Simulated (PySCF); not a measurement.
Gas-phase reaction: 2 (CH₃)₃SiH + SiHF₂ = CH₃SiH₃ + (CH₃)₂SiF₂ + (CH₃)₃Si

Computed with PySCF and rigid-rotor harmonic-oscillator thermochemistry at 1 bar. † marks an energy on the PBE0/def2-TZVP geometry and frequencies; other levels use their own. 6-31G* has spherical d functions here. Open shells (unrestricted): SiHF₂ (multiplicity 2), (CH₃)₃Si (multiplicity 2); the rest are closed-shell singlets. SiHF₂, (CH₃)₃Si: computed as isolated molecules; such fragments, hydroxides, amides, oligomers or adducts are transient or little studied in the gas.

| level | ΔH°(298 K), kJ |
|---|---|
| HF/6-31G* | (withheld) |
| HF/def2-TZVP† | -43 |
| PBE/def2-SVP | -48 |
| PBE/def2-TZVP† | (withheld) |
| ωB97X-V/def2-TZVP† | -38 |

Complete the blanks.


- HF/6-31G*, ΔH°(298 K), kJ: -58
- PBE/def2-TZVP†, ΔH°(298 K), kJ: -38
